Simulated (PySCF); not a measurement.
Compound: 1,3,5-trioxane, C3H6O3.
Z-matrix (Å and degrees, GFN2-xTB geometry), rows numbered from 1:
```
C 
O   1  1.3995
C   2  1.3994  1  110.01
O   3  1.3994  2  112.07  1    55.99
C   4  1.3995  3  110.04  2   -55.94
O   1  1.3996  2  112.06  3   -55.95
H   1  1.0904  2  107.50  3  -173.81
H   1  1.1114  2  109.56  3    65.84
H   3  1.1113  2  109.52  1   -65.81
H   3  1.0902  2  107.49  1   173.85
H   5  1.1115  4  109.55  3   -65.98
H   5  1.0904  4  107.43  3   173.71
```

Definitions: NICS(0) = −σiso at the ring centroid; NICS(1) = −σiso and NICS(1)zz = −σzz at ±1 Å along the ring normal z. Level: GIAO PBE0/pcSseg-1 (PySCF, non-relativistic, gas phase) on the GFN2-xTB geometry, one conformer.

Ring bond lengths (Å), with Mayer bond orders in brackets: C1–O2 1.400 (0.96), O2–C3 1.399 (0.96), C3–O4 1.399 (0.96), O4–C5 1.399 (0.96), C5–O6 1.400 (0.96), O6–C1 1.400 (0.96).

Problem. What do the NICS probes read (ppm)?

Solution. 
| ring | type | NICS(0) | NICS(1), two faces | NICS(1)zz, two faces | rms pucker (Å) | centre to ring atoms, mean (Å) |
| --- | --- | --- | --- | --- | --- | --- |
| C1–O2–C3–O4–C5–O6 | 6-membered ring with 3 O; formal bonds all single | -2.3 | -0.7 / -1.8 | 4.0 / 1.6 | 0.21 | 1.35 |

Problem. What do they say, and how far can they be read as aromaticity?

Solution. 
- C1–O2–C3–O4–C5–O6: mean NICS(1)zz 2.8 ppm, near zero. C1, C3, C5 have four or more neighbours, so the value isn't read as a sign of a π ring current.

Problem. What field does 1 T along the ring normal induce along that normal at the first NICS(1) probe listed for ring C1–O2–C3–O4–C5–O6, 1 Å off the ring?

Solution. NICSzz × B0 = 4.0 ppm × 1 T = 4 μT, along the applied field.

Problem. What are the shieldings of the ring atoms and their hydrogens in the same run (means over atoms taken as equivalent)?

Solution. 
| atoms | environment | σ isotropic (ppm) |
| --- | --- | --- |
| C1 (×3) | sp3 carbon bearing two oxygens | 90.7 |
| O2 (×3) | cyclic ether oxygen | 233.8 |
| H7 (×6) | methylene hydrogen | 26.48 |

Time: 12 s wall. Hardware: one thread, Arm Neoverse V1, no GPU, on a shared host. This is the whole shielding run at PBE0/pcSseg-1, SCF included.
